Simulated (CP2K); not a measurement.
**C2H3ClS (SMILES C=C(S)Cl): PM6**

Aim: the energy change on altering one bond length of C2H3ClS at PM6, from 2 runs. 

The calculation is run with CP2K 2026.2.

2 further runs of the same task are left out: 2 set aside as unsound or not needed.

## (1) Starting point

C2H3ClS: 7 atoms, total charge 0, spin state singlet. As SMILES, `C=C(S)Cl`. The shape is that of a GFN2-xTB optimisation. This is one conformer, not always the lowest.

Bond lengths: C1–C2 1.323 Å, C2–S3 1.769 Å, C2–Cl4 1.731 Å, C1–H5 1.075 Å, C1–H6 1.074 Å, S3–H7 1.330 Å. Angles: C1–C2–S3 122.2°, C1–C2–Cl4 122.1°, S3–C2–Cl4 115.7°, C2–C1–H5 120.1°, C2–C1–H6 121.9°, C2–S3–H7 96.2°, H5–C1–H6 117.9°.

## (2) Energy and forces at PM6

molecule.xyz reads:

```xyz
7

C     -0.743210     0.880310     0.242680
C      0.007830    -0.133130    -0.157230
S      1.398810    -0.701930     0.775600
Cl    -0.310080    -0.988090    -1.628420
H     -0.517270     1.389920     1.161610
H     -1.588280     1.220380    -0.326520
H      1.752210    -1.667460    -0.067720
```

mol.inp reads:

```
&GLOBAL
 PROJECT_NAME mol
 RUN_TYPE ENERGY_FORCE
 PRINT_LEVEL MEDIUM
&END GLOBAL

&FORCE_EVAL
 METHOD Quickstep
 &DFT
  CHARGE 0
  MULTIPLICITY 1
  &QS
   METHOD PM6
   EPS_DEFAULT 1.0E-10
   &SE
    &COULOMB
     CUTOFF [angstrom] 50
     RC_RANGE [angstrom] 0
    &END COULOMB
    &EXCHANGE
     CUTOFF [angstrom] 50
     RC_RANGE [angstrom] 0
    &END EXCHANGE
   &END SE
  &END QS
  &POISSON
   PERIODIC NONE
   POISSON_SOLVER ANALYTIC
  &END POISSON
  &SCF
   SCF_GUESS ATOMIC
   EPS_SCF 1.0E-06
   MAX_SCF 150
   ADDED_MOS 4
   &DIAGONALIZATION
    ALGORITHM STANDARD
   &END DIAGONALIZATION
   &MIXING
    METHOD DIRECT_P_MIXING
    ALPHA 0.4
   &END MIXING
  &END SCF
  &PRINT
   &MOMENTS
    PERIODIC F
    REFERENCE COM
    MAX_MOMENT 1
   &END MOMENTS
   &MO ON
    ENERGIES T
    OCCUPATION_NUMBERS T
    NDIGITS 6
    &EACH
     QS_SCF 0
    &END EACH
    ADD_LAST NUMERIC
   &END MO
   &HIRSHFELD OFF
   &END HIRSHFELD
  &END PRINT
 &END DFT
 &SUBSYS
  &CELL
   ABC [angstrom] 13.3 13.1 12.8
   PERIODIC NONE
  &END CELL
  &TOPOLOGY
   COORD_FILE_NAME molecule.xyz
   COORD_FILE_FORMAT XYZ
   &CENTER_COORDINATES
   &END CENTER_COORDINATES
  &END TOPOLOGY
 &END SUBSYS
 &PRINT
  &FORCES ON
  &END FORCES
 &END PRINT
&END FORCE_EVAL
```

The run is started by

```bash
OMP_NUM_THREADS=1 cp2k.psmp -i mol.inp -o mol.out
```

Output:

```text
CP2K| version string:                                       CP2K version 2026.2
[...]
 GLOBAL| Method name                                                        CP2K
[...]
 GLOBAL| Run type                                                   ENERGY_FORCE
[...]
                             - Atoms:                                          7
[...]
                             - Spherical basis functions:                     29
[...]
 Number of electrons:                                                         24
[...]
     1 P_Mix/Diag. 0.40E+00    0.0     0.67080739       -21.7433586884 -2.17E+01
[...]
    21 DIIS/Diag.  0.14E-06    0.0     0.00000067       -26.2401672089 -1.44E-12
  *** SCF run converged in    21 steps ***
  Core-core repulsion energy [eV]:                           1320.67647428788973
  Core Hamiltonian energy [eV]:                             -1117.27658355159906
  Two-electron integral energy [eV]:                        -1834.86230623681286
  Electronic energy [eV]:                                   -2034.70773667000572
  Total energy [eV]:                                         -714.03126238211564
  Atomic reference energy [eV]:                               714.53198258855537
  Heat of formation [kcal/mol]:                                11.54688318585756
[...]
 SE_DIPOLE| Moment [Debye]         -0.04840687      -0.11653854      -0.18632824
 SE_DIPOLE| Derivative [a.u.]       0.00000000       0.00000000       0.00000000
 ENERGY| Total FORCE_EVAL ( QS ) energy [hartree]            -26.240167208919537
 FORCES| Atomic forces [hartree/bohr]
 FORCES|   Atom     x               y               z               |f|
 FORCES|      1  5.28926870E-03 -5.91566787E-03 -1.08408837E-03   8.00916584E-03
 FORCES|      2  3.54774866E-03 -5.72730022E-03 -3.08204590E-03   7.40860954E-03
 FORCES|      3 -7.09721481E-03  8.57962738E-03  2.68637840E-03   1.14541300E-02
 FORCES|      4 -4.57789747E-04  1.72644874E-03  1.68529495E-03   2.45569049E-03
 FORCES|      5 -4.05393794E-03  7.05915405E-03  4.15465288E-03   9.13932214E-03
 FORCES|      6 -4.73634440E-03  4.92625876E-03  5.78379068E-04   6.85824365E-03
 FORCES|      7  7.50826953E-03 -1.06485208E-02 -4.93857103E-03   1.39339367E-02
 FORCES| Sum    -4.85722573E-17  1.11022302E-16  4.85722573E-16
 FORCES| Total atomic force                                       5.00611260E-16
[...]
```

Run time: 0.28 s. Hardware: 1 thread of Arm Neoverse V1, shared host.

## (3) The distorted shape at the same level

molecule.xyz reads:

```xyz
7

C     -0.878780     0.574530    -0.308702
C     -0.127740    -0.438910    -0.708612
S      1.263240    -1.007710     0.224218
Cl    -0.445650    -1.293870    -2.179802
H     -0.517270     1.389920     1.161610
H     -1.723850     0.914600    -0.877902
H      1.616640    -1.973240    -0.619102
```

molecule.inp reads:

```
&GLOBAL
 PROJECT molecule
 RUN_TYPE ENERGY_FORCE
 PRINT_LEVEL MEDIUM
&END GLOBAL

&FORCE_EVAL
 METHOD QUICKSTEP
 &DFT
  ! Quickstep
  &QS
   METHOD PM6
   EPS_DEFAULT 1.0E-10
   &SE
    &COULOMB
     CUTOFF [angstrom] 50
     RC_RANGE [angstrom] 0
    &END COULOMB
    &EXCHANGE
     CUTOFF [angstrom] 50
     RC_RANGE [angstrom] 0
    &END EXCHANGE
   &END SE
  &END QS
  ! cluster boundary conditions
  &POISSON
   PERIODIC NONE
   POISSON_SOLVER ANALYTIC
  &END POISSON
  &SCF
   SCF_GUESS ATOMIC
   EPS_SCF 1.0E-06
   MAX_SCF 150
   ADDED_MOS 4
   &DIAGONALIZATION
    ALGORITHM STANDARD
   &END DIAGONALIZATION
   &MIXING
    METHOD DIRECT_P_MIXING
    ALPHA 0.4
   &END MIXING
  &END SCF
  ! extra output
  &PRINT
   &MOMENTS
    PERIODIC F
    REFERENCE COM
    MAX_MOMENT 1
   &END MOMENTS
   &MO ON
    ENERGIES T
    OCCUPATION_NUMBERS T
    NDIGITS 6
    &EACH
     QS_SCF 0
    &END EACH
    ADD_LAST NUMERIC
   &END MO
   &HIRSHFELD OFF
   &END HIRSHFELD
  &END PRINT
 &END DFT
 &SUBSYS
  ! box in angstrom
  &CELL
   ABC 13.3 13.4 13.3
   PERIODIC NONE
  &END CELL
  &TOPOLOGY
   COORD_FILE_NAME molecule.xyz
   COORD_FILE_FORMAT XYZ
   &CENTER_COORDINATES
   &END CENTER_COORDINATES
  &END TOPOLOGY
 &END SUBSYS
 &PRINT
  &FORCES ON
  &END FORCES
 &END PRINT
&END FORCE_EVAL
```

The run is started by

```bash
OMP_NUM_THREADS=1 cp2k.psmp -i molecule.inp > molecule.out 2>&1
```

Output:

```text
CP2K| version string:                                       CP2K version 2026.2
[...]
 GLOBAL| Method name                                                        CP2K
[...]
 GLOBAL| Run type                                                   ENERGY_FORCE
[...]
                             - Atoms:                                          7
[...]
                             - Spherical basis functions:                     29
[...]
 Number of electrons:                                                         24
[...]
     1 P_Mix/Diag. 0.40E+00    0.0     0.67149173       -21.9193202171 -2.19E+01
[...]
    20 DIIS/Diag.  0.32E-06    0.0     0.00000043       -26.1334663564 -1.50E-11
  *** SCF run converged in    20 steps ***
  Core-core repulsion energy [eV]:                           1294.40110830432150
  Core Hamiltonian energy [eV]:                             -1113.56396867094008
  Two-electron integral energy [eV]:                        -1783.92984831760464
  Electronic energy [eV]:                                   -2005.52889282974229
  Total energy [eV]:                                         -711.12778452542091
  Atomic reference energy [eV]:                               714.53198258855537
  Heat of formation [kcal/mol]:                                78.50267848392238
[...]
 SE_DIPOLE| Moment [Debye]          0.13097976      -1.02668426      -1.13347764
 SE_DIPOLE| Derivative [a.u.]       0.00000000       0.00000000       0.00000000
 ENERGY| Total FORCE_EVAL ( QS ) energy [hartree]            -26.133466356364927
 FORCES| Atomic forces [hartree/bohr]
 FORCES|   Atom     x               y               z               |f|
 FORCES|      1  2.80155874E-02  3.25013502E-02  7.49443857E-02   8.63589709E-02
 FORCES|      2 -2.92521979E-03  1.69345799E-02  1.81507290E-02   2.49957170E-02
 FORCES|      3 -8.15633350E-03  9.35771864E-03  2.42555271E-03   1.26481611E-02
 FORCES|      4 -1.01216987E-03  1.00642013E-03  1.08689744E-04   1.43149669E-03
 FORCES|      5 -2.44382571E-02 -5.77482966E-02 -1.02757605E-01   1.20379481E-01
 FORCES|      6  6.23301243E-04  8.76094471E-03  1.18348820E-02   1.47379472E-02
 FORCES|      7  7.89309171E-03 -1.08127170E-02 -4.70663417E-03   1.41904246E-02
 FORCES| Sum     2.70616862E-16  3.60822483E-16  2.42861287E-16
 FORCES| Total atomic force                                       5.12257704E-16
[...]
```

It took 0.28 s on 1 thread of Arm Neoverse V1, shared host.

## (4) Summary of results

Level: PM6.

| quantity | value |
| --- | --- |
| first shape: total energy | -26.24017 Eh |
| first shape: dipole moment | 0.23 D |
| first shape: HOMO energy | -9.30 eV |
| first shape: LUMO energy | -0.35 eV |
| first shape: HOMO–LUMO gap | 8.95 eV |
| first shape: heat of formation at this unrelaxed shape | 11.5 kcal/mol |
| first shape: largest force on an atom | 0.717 eV/Å |
| distorted shape: total energy | -26.13347 Eh |
| distorted shape: dipole moment | 1.53 D |
| distorted shape: HOMO energy | -9.04 eV |
| distorted shape: LUMO energy | -0.10 eV |
| distorted shape: HOMO–LUMO gap | 8.94 eV |
| distorted shape: heat of formation at this unrelaxed shape | 78.5 kcal/mol |
| distorted shape: largest force on an atom | 6.190 eV/Å |
| energy change with the C1–H5 bond stretched from 1.075 to 1.720 Å | 2.903 eV |

One bond (distorted shape) is far stretched, which a spin-restricted single reference describes badly. With the C1–H5 bond stretched from 1.075 to 1.720 Å the energy rises by 2.90 eV (67 kcal/mol). The first shape isn't relaxed at this level, so the change isn't measured from a minimum. A restricted reference can't describe the breaking bond well at this length. The largest force (first shape) is 0.72 eV/Å: the shape isn't a stationary point for this species at this level.
